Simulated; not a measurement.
Input (PBE-QIDH/def2-TZVPD):

Input:
```yaml
crystal:
  periodic: [false, false, false]
  atoms:
    - {symbol: C, position_ang: [0.00321063, 1.07723153, 0.05140708]}
    - {symbol: C, position_ang: [-0.00311261, -1.04434114, -0.04983750]}
    - {symbol: C, position_ang: [-1.09975982, 0.06552535, -0.00413319]}
    - {symbol: C, position_ang: [1.10012885, 0.05829224, 0.01004195]}
    - {symbol: H, position_ang: [0.00642986, 2.15734776, 0.10295182]}
    - {symbol: H, position_ang: [0.00083048, -1.63620330, -0.96378666]}
    - {symbol: H, position_ang: [-0.01083500, -1.72051080, 0.80359931]}
    - {symbol: H, position_ang: [-1.75911514, 0.02859720, 0.87116926]}
    - {symbol: H, position_ang: [-1.74750663, 0.11249291, -0.88758417]}
    - {symbol: H, position_ang: [1.74789278, 0.01706635, 0.89376693]}
    - {symbol: H, position_ang: [1.75950128, 0.10096206, -0.86498650]}
basis:
  gaussian:
    orbitals: def2-TZVPD
hamiltonian:
  xc: {name: PBE-QIDH}
magnetization: {spin_polarized: true, initial_magnetization: 1}
correlation: {electrons: outside_noble_gas}
```

Output:

```
WARN dft: RAYON_NUM_THREADS=4 ignored (pool sized by the plan → 4); use --threads N
Functional definition: PBE-QIDH
integrals: 0.43 GiB planned
1472 factors; integrals over basis functions are off by at most 1.0e-3 eV
mean field: 1.56 GiB planned
mean field evaluation 1: about -4244.3984 eV, gradient 2.9e1 eV
mean field evaluation 2: about -4244.4297 eV, gradient 2.9e1 eV
mean field evaluation 4: about -4248.6464 eV, gradient 2.3e0 eV
mean field evaluation 8: about -4248.6959 eV, gradient 2.4e-1 eV
mean field evaluation 16: about -4248.6969 eV, gradient 7.9e-4 eV
mean field -4248.69689508 eV, -156.1367310240 hartree, gradient 6.3e-6 eV, S^2 0.760632; 0 other end points of the search recorded, 0 dependent functions left out
4 core orbitals not correlated
reference -4248.69690853 eV, -156.1367315184 hartree; 12, 11 occupied and 195, 196 virtual orbitals, 1472 factors
second order -19.48315146 eV of doubles, -0.00000000 eV of singles
Total energy: -4255.19129235 eV, -156.3753957217 hartree
```
